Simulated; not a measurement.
We consider 1T (CdI2-type) TaS2 (undistorted form, which takes a superstructure on cooling), described by r²SCAN-D4 (PAW).

Settings: plane-wave cutoff 500 eV, 18×18×8 k mesh (along the axes of the cell as run), Fermi–Dirac smearing 0.05 eV, scalar-relativistic PAW data made under PBE.

Computed at the level's own relaxed cell.

Task: What does this level give for the equilibrium volume per atom, lattice parameter a and c axis length?

Result: 
equilibrium volume per atom: 19.77 Å³/atom
lattice parameter a: 3.371 Å
c axis length: 6.026 Å

The run finds no gap.

Spin–orbit coupling is not included.

Computing time: roughly 4 core-minutes.
